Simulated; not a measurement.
Nudged elastic band run: AlH2S2

The input (input.yaml):

```yaml
crystal:
  periodic: [false, false, false]
  atoms:
    - { symbol: S, position_ang: [-1.182726, -0.891731, -0.658341] }
    - { symbol: Al, position_ang: [-0.236501, 0.464268, 0.85252] }
    - { symbol: S, position_ang: [1.900229, 1.008211, 0.471009] }
    - { symbol: H, position_ang: [-2.392656, -0.924006, -0.027994] }
    - { symbol: H, position_ang: [1.961655, 0.269757, -0.678594] }
magnetization:
  spin_polarized: true
  initial_magnetization: 1
basis:
  gaussian: { orbitals: def2-SVP }
hamiltonian:
  xc: blyp
  dispersion: d4
neb:
  order_check: false
  images: 7
  f_tol: 0.05
  max_iterations: 60
  initial_path: idpp
  final_atoms:
    - { symbol: S, position_ang: [-1.55573, -1.02482397, -0.69668321] }
    - { symbol: Al, position_ang: [-0.11635973, 0.22481672, 0.47339641] }
    - { symbol: S, position_ang: [1.88663418, 0.40367199, -0.50561953] }
    - { symbol: H, position_ang: [-2.57379899, -0.85070633, 0.19500579] }
    - { symbol: H, position_ang: [2.40925554, 1.17354059, 0.49250054] }
```

Run as:

```bash
$ dft run input.yaml --threads 1 --pin off --max-ram 2048MiB --backend cpu --events-out ev --progress --plain --runs-dir out
```

Output, in part (warnings, iteration lines, the closing report on the highest movable image, with atoms numbered from 0):

```
NEB end point (image 0): max|allowed force component| = 3.991e-4 eV/Å (the criterion of neb.relax_end_points is 1.000e-2)
NEB end point (image 8): max|allowed force component| = 4.621e-3 eV/Å (the criterion of neb.relax_end_points is 1.000e-2)
NEB iter   1: max|band force component| = 6.701e-1 eV/Å  barrier→ = 0.1461 eV  barrier← = 0.1911 eV  Δτ_max = 0.1199 Å  (247 SCF iters)
NEB iter   2: max|band force component| = 2.652e-1 eV/Å  barrier→ = 0.1055 eV  barrier← = 0.1505 eV  CI = image 4  Δτ_max = 0.1123 Å  (199 SCF iters)
NEB iter   3: max|band force component| = 9.527e-2 eV/Å  barrier→ = 0.1013 eV  barrier← = 0.1463 eV  CI = image 4  Δτ_max = 0.0264 Å  (190 SCF iters)
NEB iter   4: max|band force component| = 4.025e-2 eV/Å  barrier→ = 0.1007 eV  barrier← = 0.1457 eV  CI = image 4  Δτ_max = 0.0000 Å  (379 SCF iters)
Total energy: -28292.58018564 eV, -1039.7331444226 hartree
Atom 0 at    -1.634400     0.263202    -0.699216 Å, force    -0.004427     0.008520    -0.002125 eV/Å
Atom 1 at    -0.021229    -0.099455     0.807324 Å, force     0.001252     0.001191     0.004701 eV/Å
Atom 2 at     2.038969     0.630052     0.231664 Å, force    -0.004368     0.011225     0.002896 eV/Å
Atom 3 at    -2.611714    -0.326517     0.050895 Å, force     0.001113    -0.006315    -0.000729 eV/Å
Atom 4 at     2.278375    -0.540784    -0.432067 Å, force     0.006428    -0.014621    -0.004743 eV/Å
Dipole moment:    -0.150709    -0.280262     0.144808 e Å
```

It converged. A vibrational analysis at the climbing image gives one clearly imaginary mode, 214i cm⁻¹: a first-order saddle point.

Final band (atoms are numbered from 1 in the order of the input):

| image | path coordinate (Å) | energy (eV) | dihedral S1–Al2–S3–H5 (°) |
| --- | --- | --- | --- |
| 0 | 0.00 | 0.000 | 0 |
| 1 | 0.29 | 0.008 | -18 |
| 2 | 0.59 | 0.043 | -41 |
| 3 | 0.88 | 0.084 | -64 |
| 4 | 1.17 | 0.101 | -86 |
| 5 | 1.51 | 0.076 | -110 |
| 6 | 1.84 | 0.023 | -133 |
| 7 | 2.18 | -0.027 | -156 |
| 8 | 2.51 | -0.045 | -179 |

Time of the run: 84 s on 1 thread of Arm Neoverse V1 (shared host), peak memory 0.13 GiB.
